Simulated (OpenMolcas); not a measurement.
**C2H3N (SMILES C#CN): CCSD(T)/6-31G(d,p) (Cartesian functions)**

What is the energy difference between two shapes of C2H3N at CCSD(T)/6-31G** (Cartesian functions)? 

Program for the calculation: OpenMolcas 26.06.

### 1 The structure to begin with

The species is C2H3N (6 atoms), typed as a singlet with charge 0. SMILES: `C#CN`. The coordinates come from a PBE0-D4/def2-TZVP relaxation.

Bond lengths: C1–C2 1.202 Å, C2–N3 1.344 Å, C1–H4 1.063 Å, N3–H5 1.009 Å, N3–H6 1.009 Å. Angles: C1–C2–N3 177.2°, C2–C1–H4 179.7°, C2–N3–H5 115.0°, C2–N3–H6 115.0°, H5–N3–H6 112.2°.

### 2 The energy at CCSD(T)/6-31G(d,p) (Cartesian functions)

File test.inp:

```
>>> EXPORT MOLCAS_PRINT=2
&GATEWAY
Coord
6
angstrom
C       -1.168700      -0.477700      -0.707000
C       -0.183100      -0.153000      -0.100700
N        0.923600       0.147300       0.599600
H       -2.040400      -0.760400      -1.244800
H        1.728200       0.390500       0.041600
H        0.782500       0.789200       1.365100
Basis=6-31G**
Group=NoSym
&SEWARD
&SCF
PrOrbitals=0
&RASSCF
FileOrb=$Project.ScfOrb
Spin=1
Nactel=0 0 0
Inactive=11
Ras2=0
OutOrbitals=Canonical
OrbListing=Few
&MOTRA
JobIph
Frozen=3
&CCSDT
CCT
Triples=2
Iterations=50
Extrapolation=5 4
```

Launch:

```bash
export MOLCAS_MEM=1860
pymolcas test.inp > test.log
```

Output:

```text
--- Start Module: gateway ---

                                              &GATEWAY

                       available to each process: 1.9 GB of memory, 1 thread

++    Symmetry information:
      ---------------------

                    Character Table for C1

                             E
                    a        1  x, y, xy, Rz, z, xz, Ry, yz, Rx, I
--

++    Basis set information:
      ----------------------

      Basis set label: C.6-31G**.........

      Electronic valence basis set:
      ------------------
      Associated Effective Charge   6.000000 au
      Associated Actual Charge      6.000000 au
      Nuclear Model: Point charge

      Shell  nPrim  nBasis  Cartesian Spherical Contaminant
         s      10       3        X
         p       4       2        X
         d       1       1        X

      Basis set label: N.6-31G**.........

[... 135 lines left out ...]
      Nuclear repulsion energy =   59.68342846
[... 62 lines left out ...]
 *                                             SCF/KS-DFT Program, Final results                                             *
[... 143 lines left out ...]
                                         RASSCF iterations: Energy and convergence statistics
[... 17 lines left out ...]
++    Final optimization conditions:
[... 97 lines left out ...]
      Von Neumann Entropy (Root   1) = -0.00000
[... 54 lines left out ...]
      *** WARNING: Default frozen orbitals is overwritten by user input.
[... 126 lines left out ...]
  Final Work space requirements    :              1173655
[... 12 lines left out ...]
      Reference energy    :      -131.8547777182260
[... 59 lines left out ...]
 NOB    8
 NVA   49
 NVB   49

 NUMBER OF IRREPS             :  1
 MULTIPLICITY                 :  1
 OVERALL SYMMETRY STATE       :  1
 METHOD                       : CCSD+T(CCSD)+<T3(1)WT1> = CCSD(T)
 TYPE OF DENOMINATOR          : DIAGONAL
 SPIN ADAPTATION             : NONE
 CCSD RESULTS LOAD FROM FILE : RSTART
 PREFERENCE MATRIX MULT.     : NORMAL
 DENOMINATOR SHIFT FOR OCC.  :  0.00000E+00
 DENOMINATOR SHIFT FOR VIRT. :  0.00000E+00
 LEVEL OF OUTPUT PRINTING    : MINIMAL
 INPUT/OUTPUT HANDLING       : Standard SQ
 MATRIX HANDLING             : ESSL
 IJ CYCLE SEGMENTED          : NO

  Work space requirements :              1062249
  Allocation of work space : Done
       CCSD     =      -132.3005152098315
       T3 corr. =        -0.0161253263980
       CCSD + T3=      -132.3166405362296
  T3 energy decomposition into spin parts
  Eaaa =  -3.3590132572866550E-004
  Eaab =  -7.7267618732616934E-003
  Eabb =  -7.7267618732616838E-003
  Ebbb =  -3.3590132572866550E-004

      Happy Landing!

--- Stop Module: ccsdt /rc=_RC_ALL_IS_WELL_ ---
--- Module ccsdt spent 5 seconds ---

.##################.
.# Happy landing! #.
.##################.

    Timing: Wall=8.79 User=6.96 System=1.16
```

Run time: 9 s. Hardware: 1 thread of Arm Neoverse V2, shared host; peak memory 0.39 GiB.

### 3 The distorted shape

File test.input:

```
&GATEWAY
 COORD
 6
 angstrom
 C       -1.195641      -0.533072      -0.733184
 C       -0.201202      -0.168983      -0.095661
 N        0.939247       0.148199       0.606749
 H       -2.032164      -0.714807      -1.258956
 H        1.744927       0.397325       0.076302
 H        0.788167       0.769835       1.346703
 BASIS=6-31G**
 GROUP=NoSym

&SEWARD

&SCF
 PRORBITALS=0

&RASSCF
 FILEORB=$Project.ScfOrb
 SPIN=1
 NACTEL=0 0 0
 INACTIVE=11
 RAS2=0
 OUTORBITALS=Canonical
 ORBLISTING=Few

&MOTRA
 JOBIPH
 FROZEN=3

&CCSDT
 CCT
 TRIPLES=2
 ITERATIONS=50
 EXTRAPOLATION=5 4
```

Launch:

```bash
export MOLCAS_MEM=1860
pymolcas test.input > test.log
```

Output, shortened:

```text
--- Start Module: gateway ---
[...]
      *** WARNING: Default frozen orbitals is overwritten by user input.
[... 126 lines left out ...]
  Final Work space requirements    :              1173655
[...]
 METHOD                       : CCSD+T(CCSD)+<T3(1)WT1> = CCSD(T)
[...]
       CCSD     =      -132.2960448991399
[...]
--- Stop Module: ccsdt /rc=_RC_ALL_IS_WELL_ ---
[...]
```

Wall time 8.4 s (1 thread of Arm Neoverse V2, shared host); peak memory 0.39 GiB.

### 4 Outcome

Level: CCSD(T)/6-31G** (Cartesian functions), 3 core orbitals frozen.

```
                                                    quantity          value
                                   first shape: total energy  -132.31664 Eh
             first shape: dipole moment (mean-field density)         1.79 D
            first shape: HOMO energy (Hartree–Fock orbitals)       -9.12 eV
            first shape: LUMO energy (Hartree–Fock orbitals)        5.80 eV
          first shape: HOMO–LUMO gap (Hartree–Fock orbitals)       14.92 eV
    first shape: correlation energy (3 core orbitals frozen)     -461.9 mEh
                                 first shape: (T) correction     -16.13 mEh
                               distorted shape: total energy  -132.31290 Eh
         distorted shape: dipole moment (mean-field density)         1.90 D
        distorted shape: HOMO energy (Hartree–Fock orbitals)       -9.12 eV
        distorted shape: LUMO energy (Hartree–Fock orbitals)        5.76 eV
      distorted shape: HOMO–LUMO gap (Hartree–Fock orbitals)       14.88 eV
distorted shape: correlation energy (3 core orbitals frozen)     -466.1 mEh
                             distorted shape: (T) correction     -16.86 mEh
                      energy change with the atoms displaced       0.102 eV
```

**Reading.** With the atoms displaced the energy rises by 0.10 eV (2.3 kcal/mol). The first shape isn't relaxed at this level, so the change isn't measured from a minimum. The triples (first shape) make up 3.5 % of the correlation energy. The triples (distorted shape) make up 3.6 % of the correlation energy.
